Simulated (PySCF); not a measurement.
# BH3O− (SMILES [BH2-]O): ROCCSD(T)/STO-3G

What is the vertical doublet–quartet gap of BH3O− at ROCCSD(T)/STO-3G? 

The results are computed with PySCF 2.14.0.

8 further runs of the same task are left out: 8 set aside as unsound or not needed.

## (1) The system as given

BH3O− has 5 atoms, charge -1, and is taken as a doublet. As SMILES, `[BH2-]O`. The shape is that of a GFN2-xTB optimisation.

Bond lengths: B1–O2 1.527 Å, B1–H3 1.267 Å, B1–H4 1.267 Å, O2–H5 0.963 Å. Angles: B1–O2–H5 108.2°, O2–B1–H3 111.7°, O2–B1–H4 111.8°, H3–B1–H4 109.5°.

## (2) A single-point energy at ROCCSD(T)/STO-3G

The input, geometry.xyz:

```xyz
5
BH3O
B     -0.558550    -0.234200     0.180320
O      0.255120     1.054670     0.280220
H      0.033680    -1.207330     0.735040
H     -0.823360    -0.530130    -1.022660
H      1.093110     0.916990    -0.172930
```

The input, job.py:

```python
# [BH2-]O
from pyscf import gto, scf, cc

mol = gto.Mole()
mol.atom = 'geometry.xyz'
mol.verbose = 3
mol.max_memory = 1860
mol.basis = 'sto-3g'
mol.spin = 1
mol.charge = -1
mol.build()

mf = scf.ROHF(mol)
mf.conv_tol = 1e-10
mf.kernel()
if not mf.converged:
    mf = mf.newton().run(mf.mo_coeff, mf.mo_occ)

mycc = cc.CCSD(mf, frozen=2)
mycc.kernel()
e_t = mycc.ccsd_t()
e_tot = mycc.e_tot + e_t
print('E(%s) = %.9f' % ('CCSD(T)', e_tot))
```

Run with:

```sh
$ OMP_NUM_THREADS=1 python job.py
```

The log of the run:

```text
converged SCF energy = -99.7334145434689

WARN: RCCSD method does not support ROHF method. ROHF object is converted to UHF object and UCCSD method is called.

E(UCCSD) = -99.82197495392585  E_corr = -0.08856041045698693
UCCSD(T) correction = -0.000875268921780325
E(CCSD(T)) = -99.822850223
```

Wall time 0.72 s (1 thread of Intel Xeon 6975P-C (Granite Rapids), shared host); peak memory 0.11 GiB.

## (3) The quartet at the same level

The input, mol.xyz:

```xyz
5

B     -0.558550    -0.234200     0.180320
O      0.255120     1.054670     0.280220
H      0.033680    -1.207330     0.735040
H     -0.823360    -0.530130    -1.022660
H      1.093110     0.916990    -0.172930
```

The input, calc.py:

```python
from pyscf import gto, cc

mol = gto.M(
    atom='mol.xyz',
    spin=3,
    basis='sto-3g',
    charge=-1,
    verbose=4,
    max_memory=1860,
)

myscf = mol.ROHF()
myscf.conv_tol = 1e-10
myscf.kernel()
if not myscf.converged:
    myscf = myscf.newton().run(myscf.mo_coeff, myscf.mo_occ)

mycc = cc.CCSD(myscf, frozen=2)
mycc.kernel()
e_t = mycc.ccsd_t()
etot = mycc.e_tot + e_t
print(f'total energy: {etot:.8f} hartree')
```

Run with:

```sh
$ OMP_NUM_THREADS=1 python calc.py
```

The log of the run:

```text
PySCF version 2.14.0

[INPUT] num. atoms = 5
[INPUT] num. electrons = 17
[INPUT] charge = -1
[INPUT] spin (= nelec alpha-beta = 2S) = 3
[INPUT] symmetry False subgroup None
[INPUT] Mole.unit = angstrom
[INPUT] Symbol           X                Y                Z      unit          X                Y                Z       unit  Magmom
[INPUT]  1 B     -0.558550000000  -0.234200000000   0.180320000000 AA   -1.055506526876  -0.442573858373   0.340755414782 Bohr   0.0
[INPUT]  2 O      0.255120000000   1.054670000000   0.280220000000 AA    0.482106928899   1.993037451795   0.529539054626 Bohr   0.0
[INPUT]  3 H      0.033680000000  -1.207330000000   0.735040000000 AA    0.063645975875  -2.281523041971   1.389024290600 Bohr   0.0
[INPUT]  4 H     -0.823360000000  -0.530130000000  -1.022660000000 AA   -1.555924901922  -1.001800510416  -1.932547318548 Bohr   0.0
[INPUT]  5 H      1.093110000000   0.916990000000  -0.172930000000 AA    2.065678524023   1.732859958965  -0.326790338721 Bohr   0.0

nuclear repulsion = 28.0513131344366
number of shells = 9
number of NR pGTOs = 39
number of NR cGTOs = 13
basis = sto-3g
ecp = {}

[... 49 lines left out ...]
converged SCF energy = -99.3770472156698
[... 1 line left out ...]
WARN: RCCSD method does not support ROHF method. ROHF object is converted to UHF object and UCCSD method is called.
[... 12 lines left out ...]
Init t2, MP2 energy = -0.0455847411863444
[... 17 lines left out ...]
UCCSD converged
[... 2 lines left out ...]
total energy: -99.44808037 hartree
```

Run time: 0.68 s. Hardware: 1 thread of Intel Xeon 6975P-C (Granite Rapids), shared host; peak memory 0.12 GiB.

## (4) What came out

At ROCCSD(T)/STO-3G, 2 core orbitals frozen:

```
                                            quantity         value
                               doublet: total energy  -99.82285 Eh
doublet: correlation energy (2 core orbitals frozen)     -89.4 mEh
                             doublet: (T) correction     -0.88 mEh
          doublet: ⟨S²⟩ of the reference determinant         0.750
                              doublet: T1 diagnostic         0.011
                               quartet: total energy  -99.44808 Eh
quartet: correlation energy (2 core orbitals frozen)     -71.0 mEh
                             quartet: (T) correction     -0.88 mEh
          quartet: ⟨S²⟩ of the reference determinant         3.750
                              quartet: T1 diagnostic         0.020
    vertical energy of the quartet above the doublet     10.198 eV
```

At this shape the quartet lies 10.20 eV (235 kcal/mol) above the doublet. For an anion a state so high probably lies above electron detachment. In a minimal basis such a difference can be off by several eV, whatever the method. Mulliken charges (doublet) of the mean-field density run from -0.46 on O2 to +0.06 on H5; they depend strongly on the basis. The triples (doublet) make up 1.0 % of the correlation energy. The HOMO (doublet) lies at positive energy, 10.81 eV: the electron is unbound at this level or held by a compact basis; values depend on the basis. Mulliken charges (quartet) of the mean-field density run from -0.27 on H5 to -0.12 on O2; they depend strongly on the basis.
